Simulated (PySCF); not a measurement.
**Computed NMR parameters against published values**

Geometry:
```
atom   x (Å)   y (Å)   z (Å)
  C1  -0.728  -1.296   0.092
  C2  -0.068   0.057  -0.190
  C3  -1.118   1.130  -0.452
  C4   0.770   0.432   1.029
  N5   2.020  -0.094   1.023
  O6   0.367   1.108   1.947
  H7  -1.377  -1.215   0.961
  H8  -1.328  -1.604  -0.761
  H9   0.017  -2.064   0.288
 H10   0.590  -0.039  -1.061
 H11  -1.804   0.812  -1.233
 H12  -0.645   2.061  -0.756
 H13  -1.679   1.319   0.460
 H14   2.618   0.068   1.816
 H15   2.362  -0.666   0.273
```

Measured values that the calculation should reproduce: δ 13C C2 34.9; C1/C3 19.5; δ 1H H10 2.44; H7/H8/H9/H11/H12/H13 1.18 ppm (measured; solution, not stated per compound (mostly CDCl3 or CCl4); Pretsch, Buehlmann, Badertscher, Structure Determination of Organic Compounds, 4th ed. (2009)).

Computational details: GIAO PBE0/pcSseg-1 shieldings, GFN2-xTB geometry, in PySCF 2.14 (one computed conformer, non-relativistic, rapidly exchanging positions averaged, in vacuum).

Question: How close does the calculation come?

Answer: 
Reference values: measured (solution, not stated per compound (mostly CDCl3 or CCl4); Pretsch, Buehlmann, Badertscher, Structure Determination of Organic Compounds, 4th ed. (2009)).
```tsv
atoms	quantity	reference	computed	computed, scaled
C2	δ 13C	34.9	38.0	35.0
C1/C3	δ 13C	19.5	21.9	19.2
H10	δ 1H	2.44	1.98	1.98
H7/H8/H9/H11/H12/H13	δ 1H	1.18	1.17	1.21
```

Computed shifts are σ(ref) − σ with the named reference compound (TMS for H and C) calculated as an isolated molecule at the same level. The measured values may be among those fitted. Expected solution values come from regression of measured δ (H and C: mostly CDCl3, vs TMS) on computed σ: 13C: δ = 180.61 − 0.978σ (rms 2.1 ppm, 210 shifts, 2.3 ppm with the 2 outliers that the fit left out); 1H: δ = 30.01 − 0.943σ (rms 0.16 ppm, 131 shifts, 0.17 ppm with the 2 outliers that the fit left out). A few per cent of atoms miss by over 2 rms, more outside the fitted compound classes. H not on carbon is unscaled (vs computed TMS).

Question: How far are the unscaled 13C shifts from the references?

Answer: Mean signed difference +2.75 ppm, mean absolute 2.75 ppm over 2 comparisons; the largest is +3.1 ppm at C2 (sp3 CH α to a carbonyl).

Question: How far are the unscaled 1H shifts from the references?

Answer: Mean signed difference -0.23 ppm, mean absolute 0.23 ppm over 2 comparisons; the largest is -0.46 ppm at H10 (hydrogen on an sp3 CH α to a carbonyl).

The PBE0/pcSseg-1 NMR shielding run behind this (15 atoms in its input) needed 15 s on one thread of Intel Xeon at 2.3 GHz, with a peak memory of 0.77 GiB. The host was shared with other jobs.
